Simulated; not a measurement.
Reaction (formal hydrolysis of a C–N bond): `C#C/N=C/O` + H₂O → `C#CO` + `N=CO`

Gas-phase electronic energies from the program, PBE0-D4/def2-TZVP geometries. CBS: MP2 limit from def2 TZ/QZ plus the TZ coupled-cluster correction, frozen cores. This one scheme is used for every species. DFT in def2-TZVPP. B3LYP here is the variant with VWN-RPA as its local correlation; programs differ in this. HSE06 is defined as in plane-wave codes. One conformer a species, not always the lowest.

`C#C/N=C/O`:

```xyz
8

C    -0.107   -2.070    1.051
C     0.085   -1.105    0.359
N     0.362   -0.099   -0.468
C    -0.128    1.054   -0.277
O     0.137    2.065   -1.090
H    -0.284   -2.917    1.669
H    -0.792    1.338    0.539
H     0.728    1.734   -1.783
```

H₂O:

```xyz
3

O    -0.068    0.380   -0.048
H    -0.592   -0.248    0.453
H     0.660   -0.132   -0.405
```

`C#CO`:

Cartesian coordinates in Å:
```
C 0.338 0.643 -0.843
C 0.085 0.024 0.151
O -0.134 -0.608 1.267
H 0.558 1.188 -1.728
H -0.848 -1.247 1.153
```

`N=CO`:

```xyz
6

N     0.735   -0.447    0.579
C     0.001    0.274   -0.145
O    -1.226   -0.105   -0.514
H     1.629   -0.002    0.757
H     0.237    1.258   -0.557
H    -1.376   -0.978   -0.121
```

| level | ΔE (kJ/mol) | difference from CCSD(T)/CBS |
| --- | --- | --- |
| revPBE-D4 | 57.2 | 3.5 |
| r2SCAN-D4 | 55.1 | 1.4 |
| r2SCAN0-D4 | 52.9 | -0.8 |
| BHLYP-D4 | 50.3 | -3.4 |
| B2PLYP | 51.8 | -1.9 |
| BLYP | 51.1 | -2.6 |
| PBE0 | 50.9 | -2.8 |
| B3LYP | 49.9 | -3.8 |
| r2SCANh | 53.4 | -0.3 |
| HSE06 | 51.4 | -2.3 |
| CAM-B3LYP | 45.6 | -8.1 |
| RPA@PBE/def2-TZVPP | 45.5 | -8.2 |
| MP2/def2-SVP | 46.5 | -7.2 |
| CCSD/def2-TZVPP | 47.2 | -6.5 |
| CCSD(T)/def2-TZVPP | 50.2 | -3.5 |
| MP2/CBS(def2) | 61.3 | 7.6 |
| CCSD(T)/CBS | 53.7 | 0 |

Largest T1 diagnostic among the species: 0.015.

From BLYP to BHLYP (50 % exact exchange), in def2-TZVPP and without D4, ΔE moves by −3.7 kJ/mol. The D4 term adds +3.7 kJ/mol with B3LYP and +2.2 kJ/mol with PBE0; it sums over pairs of atoms, weighted by their polarisabilities, and B3LYP, whose exchange is more repulsive, gets the larger term. At CCSD(T), def2-SVP lies −13.0 kJ/mol from the extrapolated value and def2-TZVPP −3.5 kJ/mol.

CCSD(T)/CBS has its own doubt, a few kJ/mol and more with outer-core shells, so smaller differences from it don't rank the levels.

Wall-clock times of runs on species here (3 to 8 atoms): CCSD(T)/def2-SVP single point (4 runs), 0.15 to 1.2 s each; PBE-D4/def2-TZVPP single point (4 runs), 0.25 to 0.9 s each; BHLYP-D4/def2-TZVPP single point (4 runs), 0.25 to 0.9 s each; r2SCAN0-D4/def2-TZVPP single point (4 runs), 0.4 to 1.6 s each; CCSD(T)/def2-TZVPP single point (4 runs), 0.3 to 14 s each; PBE0-D4/def2-TZVP vibrational analysis (4 runs), 0.8 to 32 s each. They ran on 2 to 4 threads of Arm Neoverse V2 (where recorded). Some hosts were shared with other jobs. The program was a development build.
